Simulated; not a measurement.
Antifluorite Na2Se was calculated with BLYP (plane waves, PAW).

Settings: plane-wave cutoff 520 eV, 8×8×8 k mesh, Fermi–Dirac smearing 0.01 eV, scalar-relativistic PAW data made under PBE.

A third-order Birch–Murnaghan fit to the energies gives V0 = 27.547 Å³/atom, B0 = 22.3 GPa, B′ = 4.3.

| V (Å³/atom) | P (GPa) |
|---|---|
| 25.894 | (withheld) |
| 26.445 | 0.993 |
| 26.996 | (withheld) |
| 27.547 | 0.000 |
| 28.098 | -0.423 |
| 28.649 | -0.804 |
| 29.200 | (withheld) |

Task: Estimate the withheld pressures from this fit; the answers are the runs' own values.

Result: 
- 25.894, P (GPa): 1.575
- 26.996, P (GPa): 0.470
- 29.200, P (GPa): -1.147

The formula P = (3/2) B0 (x^(7/3) − x^(5/3)) [1 + (3/4)(B′ − 4)(x^(2/3) − 1)] with x = V0/V meets the computed pressures within 0.01 GPa when these rounded values are put in.

The result took around 50 core-seconds (rough).
